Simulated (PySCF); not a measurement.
Acid–base and redox partners of CC(C)=O. All species are isolated molecules in the gas phase. Strings in code marks are SMILES.

Quantity: vertical ionisation energy (energy after one electron is removed minus that of the parent at the parent's geometry), in eV.

Case: `CC(C)=O`. Geometry of `CC(=O)C` (neutral, multiplicity 1, Å):

```xyz
10

C     -1.2641    -0.2794    -0.0366
C     -0.0020     0.4275    -0.4794
C      1.2651     0.0734     0.2675
O     -0.0059     1.2327    -1.3808
H     -1.1441    -1.3612    -0.1366
H     -2.1085     0.0536    -0.6353
H     -1.4578    -0.0788     1.0201
H      1.4636    -0.9983     0.1861
H      2.1050     0.6348    -0.1345
H      1.1488     0.2938     1.3317
```

What is the computed vertical ionisation energy (energy after one electron is removed minus that of the parent at the parent's geometry) (B3LYP-D3(BJ)/def2-TZVP (PySCF))?

9.62 eV.
